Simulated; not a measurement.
Molecule: C₄H₂ClO, net charge 0, doublet state. SMILES: [c]1c(Cl)coc1
Geometry from a B3LYP-D3(BJ)/def2-TZVP optimisation:
```xyz
8

Cl     1.8499    -0.7664     0.0000
C      0.2520    -0.1430    -0.0011
C     -0.9659    -0.8682    -0.0359
C     -1.9954    -0.0042    -0.0235
O     -1.4798     1.2682     0.0185
C     -0.1212     1.1644     0.0315
H     -3.0653    -0.0923    -0.0385
H      0.4378     2.0820     0.0640
```
Charge 0, spin multiplicity 2.

Wanted: enthalpy of formation at 298 K, in kcal/mol. Terms: 6-311+G** with 5d, 6d on Na to Ar; UHF or UKS for open shells; no dispersion term unless named; non-relativistic; no spin-orbit coupling. Ab initio and DFT rows: single points at B3LYP-D3(BJ) geometries, with unscaled harmonic terms from B3LYP/6-31G* at its own minima, enthalpies of formation by atomisation with measured atoms.

```tsv
species	coefficient	E at B3LYP/6-311+G**, Eh	E at PBE/def2-TZVPD, Eh	H(298 K) - E, kcal/mol
Clc1[c]coc1	+1	-689.00283	-688.57062	33.86
C atom	-4	-37.85727	-37.79605	-
Cl atom	-1	-460.16762	-459.95933	-
H atom	-2	-0.50216	-0.49962	-
O atom	-1	-75.08988	-75.01069	-
```

The atoms take no thermal term, since their enthalpies of formation at 0 K are used: the result is the sum of coefficient times E, plus the molecule's thermal term, plus number times (enthalpy of formation minus H(298) - H(0)) over the atoms. Measured values of the atoms (G2/97 table in ASE), kcal/mol:

```json
[
 {"atom": "C", "number": "4", "enthalpy of formation of the gas at 0 K": "169.98", "H(298) - H(0) of the element's standard state": "0.25"},
 {"atom": "Cl", "number": "1", "enthalpy of formation of the gas at 0 K": "28.59", "H(298) - H(0) of the element's standard state": "1.10"},
 {"atom": "H", "number": "2", "enthalpy of formation of the gas at 0 K": "51.63", "H(298) - H(0) of the element's standard state": "1.01"},
 {"atom": "O", "number": "1", "enthalpy of formation of the gas at 0 K": "58.99", "H(298) - H(0) of the element's standard state": "1.04"}
]
```

 1 Eh = 627.5095 kcal/mol.

Task: Work the quantity out at each level.

Result: 
- B3LYP/6-311+G**: the sum of coefficient times E is -1.31193 Eh, or -823.25 kcal/mol; the thermal terms add 33.86; the atoms' measured terms add 865.60. Result: 76.2 kcal/mol.
- PBE/def2-TZVPD: the sum of coefficient times E is -1.41716 Eh, or -889.28 kcal/mol; the thermal terms add 33.86; the atoms' measured terms add 865.60. Result: 10.2 kcal/mol.
